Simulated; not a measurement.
Results of PBE (plane waves, PAW) for fcc Fe (high-temperature phase).

Run with plane-wave cutoff 500 eV, 28×28×20 k mesh (along the axes of the cell as run), Fermi–Dirac smearing 0.1 eV, no spin polarisation, no spin polarisation, scalar-relativistic PAW data made under PBE.

Computed at the level's own relaxed cell.

Problem. Predict the volume per atom and lattice constant a.

Solution. 
volume per atom: 10.28 Å³/atom
lattice constant a: 3.451 Å

The run finds no gap.

Note: the volume lies 14 % below that of the published cell.

The computed numbers hold no vibrational or temperature effects.

Cost on a shared machine: roughly 6 core-minutes.
